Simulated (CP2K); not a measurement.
**C2H6Al (SMILES C[CH2][AlH]): GFN1-xTB**

What is the vertical ionisation energy of C2H6Al at GFN1-xTB? 

The results are computed with CP2K 2026.2.

1 further run of the same task is left out (set aside as unsound or not needed).

## (1) The structure to begin with

C2H6Al has 9 atoms, charge 0, and is taken as a doublet. SMILES: `C[CH2][AlH]`. The shape comes from GFN2-xTB, which is rough for such elements, and wasn't checked as a minimum. This is one conformer, not always the lowest.

Bond lengths: C1–C2 1.536 Å, C2–Al3 2.027 Å, C1–H4 1.089 Å, C1–H5 1.091 Å, C1–H6 1.090 Å, C2–H7 1.102 Å, C2–H8 1.102 Å, Al3–H9 1.592 Å. Some angles: C1–C2–Al3 111.7°, C1–C2–H7 108.8°, C1–C2–H8 108.8°, Al3–C2–H7 110.9°, Al3–C2–H8 111.2°, C2–C1–H4 110.6°, C2–C1–H5 111.5°, C2–C1–H6 110.6°, C2–Al3–H9 119.0°, H7–C2–H8 105.1°.

## (2) Energy and forces at GFN1-xTB

Contents of qs.inp:

```
&GLOBAL
  PROJECT_NAME qs
  RUN_TYPE ENERGY_FORCE
  PRINT_LEVEL MEDIUM
&END GLOBAL
&FORCE_EVAL
  METHOD QUICKSTEP
  &DFT
    MULTIPLICITY 2
    LSD T
    ! Quickstep
    &QS
      METHOD XTB
      EPS_DEFAULT 1.0E-10
      &XTB
        GFN_TYPE 1
        CHECK_ATOMIC_CHARGES F
      &END XTB
    &END QS
    &POISSON
      PERIODIC NONE
      POISSON_SOLVER ANALYTIC
    &END POISSON
    ! SCF settings
    &SCF
      SCF_GUESS ATOMIC
      EPS_SCF 1.0E-06
      MAX_SCF 40
      &OT
        MINIMIZER DIIS
        PRECONDITIONER FULL_ALL
      &END OT
      &OUTER_SCF
        EPS_SCF 1.0E-06
        MAX_SCF 10
      &END OUTER_SCF
    &END SCF
    &PRINT
      &MOMENTS
        PERIODIC F
        REFERENCE COM
        MAX_MOMENT 1
      &END MOMENTS
      &MO_CUBES
        NLUMO 3
        NHOMO -1
        WRITE_CUBE F
      &END MO_CUBES
      &HIRSHFELD OFF
      &END HIRSHFELD
    &END PRINT
  &END DFT
  &SUBSYS
    ! vacuum box
    &CELL
      ABC 19.1 18.6 20.1
      PERIODIC NONE
    &END CELL
    &COORD
      C     -0.491820     0.612280    -0.552800
      C      0.660040    -0.365940    -0.276700
      Al     0.554230    -1.141910     1.592580
      H     -1.453400     0.112940    -0.439500
      H     -0.435220     1.021010    -1.562730
      H     -0.467360     1.441380     0.154050
      H      0.638650    -1.163920    -1.035910
      H      1.616800     0.156510    -0.437020
      H     -0.621910    -0.672340     2.558040
    &END COORD
    &TOPOLOGY
      &CENTER_COORDINATES
      &END CENTER_COORDINATES
    &END TOPOLOGY
  &END SUBSYS
  ! extra output
  &PRINT
    &FORCES ON
    &END FORCES
  &END PRINT
&END FORCE_EVAL
```

Started as:

```
$ OMP_NUM_THREADS=1 cp2k.psmp -i qs.inp > qs.out 2>&1
```

Log:

```text
CP2K| version string:                                       CP2K version 2026.2
[...]
 GLOBAL| Method name                                                        CP2K
[...]
 GLOBAL| Run type                                                   ENERGY_FORCE
[...]
                             - Atoms:                                          9
[...]
                             - Spherical basis functions:                     29
[...]
 Number of electrons:                                                          9
[...]
     1 OT DIIS     0.15E+00    0.0     0.01203434        -8.6543035385 -8.65E+00
[...]
    10 OT DIIS     0.15E+00    0.0     0.00000014        -8.6629675960 -3.87E-10
  *** SCF run converged in    10 steps ***
[...]
 TB_DIPOLE| Moment [Debye]          0.82301692      -0.48364680      -0.35088546
 TB_DIPOLE| Derivative [a.u.]       0.00000000       0.00000000       0.00000000
[...]
 ENERGY| Total FORCE_EVAL ( QS ) energy [hartree]             -8.662967595987709
 FORCES| Atomic forces [hartree/bohr]
 FORCES|   Atom     x               y               z               |f|
 FORCES|      1  2.30417109E-03 -3.10097946E-03  3.69994321E-03   5.34928572E-03
 FORCES|      2 -8.85951710E-04  1.12962268E-02 -2.29474630E-02   2.55924932E-02
 FORCES|      3  2.40027868E-02 -2.08834434E-02  5.02266658E-03   3.22099233E-02
 FORCES|      4 -3.75881356E-03 -1.52056809E-03 -2.70522980E-04   4.06374081E-03
 FORCES|      5  5.39836259E-04  6.23672489E-04 -2.20105207E-03   2.35053628E-03
 FORCES|      6 -6.82760428E-06  3.31625484E-03  1.79265446E-03   3.76977490E-03
 FORCES|      7 -2.63063028E-04 -1.04623292E-03  7.78642734E-04   1.33044729E-03
 FORCES|      8  3.77369937E-04 -1.26312432E-04  1.34017807E-03   1.39801293E-03
 FORCES|      9 -2.23095082E-02  1.14413821E-02  1.27849530E-02   2.81438165E-02
 FORCES| Sum    -1.63064007E-16  9.19403442E-17 -7.28583860E-17
 FORCES| Total atomic force                                       2.00876185E-16
[...]
```

Wall time 0.48 s (1 thread of Arm Neoverse V2, shared host).

## (3) The singlet cation, same level

Contents of mol.inp:

```
&GLOBAL
    PROJECT mol
    RUN_TYPE ENERGY_FORCE
    PRINT_LEVEL MEDIUM
&END
&FORCE_EVAL
    METHOD Quickstep
    &DFT
        CHARGE 1
        MULTIPLICITY 1
        # Quickstep
        &QS
            METHOD XTB
            EPS_DEFAULT 1.0E-10
            &XTB
                GFN_TYPE 1
                CHECK_ATOMIC_CHARGES F
            &END
        &END
        &POISSON
            PERIODIC NONE
            POISSON_SOLVER ANALYTIC
        &END
        &SCF
            SCF_GUESS ATOMIC
            EPS_SCF 1.0E-06
            MAX_SCF 80
            &DIAGONALIZATION
                ALGORITHM STANDARD
            &END
            &MIXING
                METHOD BROYDEN_MIXING
                ALPHA 0.2
                NBUFFER 8
            &END
        &END
        &PRINT
            &MOMENTS
                PERIODIC F
                REFERENCE COM
                MAX_MOMENT 1
            &END
            &MO ON
                ENERGIES T
                OCCUPATION_NUMBERS T
                NDIGITS 6
                &EACH
                    QS_SCF 0
                &END
                ADD_LAST NUMERIC
            &END
            &HIRSHFELD OFF
            &END
        &END
    &END
    &SUBSYS
        &CELL
            ABC [angstrom] 19.1 18.6 20.1
            PERIODIC NONE
        &END
        &COORD
            C     -0.491820     0.612280    -0.552800
            C      0.660040    -0.365940    -0.276700
            Al     0.554230    -1.141910     1.592580
            H     -1.453400     0.112940    -0.439500
            H     -0.435220     1.021010    -1.562730
            H     -0.467360     1.441380     0.154050
            H      0.638650    -1.163920    -1.035910
            H      1.616800     0.156510    -0.437020
            H     -0.621910    -0.672340     2.558040
        &END
        &TOPOLOGY
            &CENTER_COORDINATES
            &END
        &END
    &END
    # extra output
    &PRINT
        &FORCES ON
        &END
    &END
&END
```

Started as:

```
$ OMP_NUM_THREADS=1 cp2k.psmp mol.inp > mol.out
```

Log:

```text
CP2K| version string:                                       CP2K version 2026.2
[...]
 GLOBAL| Method name                                                        CP2K
[...]
 GLOBAL| Run type                                                   ENERGY_FORCE
[...]
                             - Atoms:                                          9
[...]
                             - Spherical basis functions:                     29
[...]
 Number of electrons:                                                         16
[...]
     1 NoMix/Diag. 0.20E+00    0.0     0.62223013        -8.2017376243 -8.20E+00
[...]
    55 Broy./Diag. 0.20E+00    0.0     0.00000096        -8.2280909610 -6.30E-07
  *** SCF run converged in    55 steps ***
[...]
 TB_DIPOLE| Moment [Debye]          0.47972638      -0.68816370       0.71554285
 TB_DIPOLE| Derivative [a.u.]       0.00000000       0.00000000       0.00000000
[...]
 ENERGY| Total FORCE_EVAL ( QS ) energy [hartree]             -8.228091859946806
 FORCES| Atomic forces [hartree/bohr]
 FORCES|   Atom     x               y               z               |f|
 FORCES|      1  2.89858640E-03 -1.09927707E-02  2.03297841E-02   2.32925510E-02
 FORCES|      2  9.76248148E-03  2.67412008E-03 -2.30372887E-02   2.51629417E-02
 FORCES|      3 -1.79390448E-02  2.07667986E-02 -1.46163031E-02   3.10918891E-02
 FORCES|      4 -5.40737644E-03 -1.87451601E-03 -1.12622998E-03   5.83283157E-03
 FORCES|      5  4.25654268E-03 -2.95029747E-03 -3.65270753E-04   5.19190075E-03
 FORCES|      6  4.06040078E-06  5.19055759E-03  1.94907488E-03   5.54443843E-03
 FORCES|      7  9.54044740E-05 -3.73992659E-03  4.19714656E-03   5.62247207E-03
 FORCES|      8  1.48538234E-03 -1.88749667E-03  5.41114333E-03   5.92025984E-03
 FORCES|      9  4.84396350E-03 -7.18646883E-03  7.25794369E-03   1.13042940E-02
 FORCES| Sum     1.32706346E-16 -1.28369537E-16  2.79290480E-16
 FORCES| Total atomic force                                       3.34802754E-16
[...]
```

Run time: 0.3 s. Hardware: 1 thread of Arm Neoverse V2, shared host.

## (4) Summary of results

At GFN1-xTB:

```
                                                 quantity         value
                             doublet C2H6Al: total energy   -8.66297 Eh
doublet C2H6Al: dipole moment (from atomic charges alone)        1.02 D
       doublet C2H6Al: HOMO energy (highest over α and β)      -8.63 eV
                        doublet C2H6Al: dispersion energy  -6.13 kJ/mol
                 doublet C2H6Al: largest force on an atom    1.656 eV/Å
                             singlet cation: total energy   -8.22809 Eh
                              singlet cation: HOMO energy     -17.56 eV
                        singlet cation: dispersion energy  -6.13 kJ/mol
                 singlet cation: largest force on an atom    1.599 eV/Å
       vertical ionisation energy (to the singlet cation)     11.834 eV
```

The vertical ionisation energy comes to 11.83 eV (273 kcal/mol). The largest force (doublet C2H6Al) is 1.66 eV/Å: the shape isn't a stationary point for this species at this level. Only the singlet of the ionised species was computed; a triplet could lie lower. No empirical shift is applied, and without it xTB methods put this difference several eV too high. The dipole (doublet C2H6Al) comes from point charges on the atoms alone, without atomic dipoles, so it is partial.
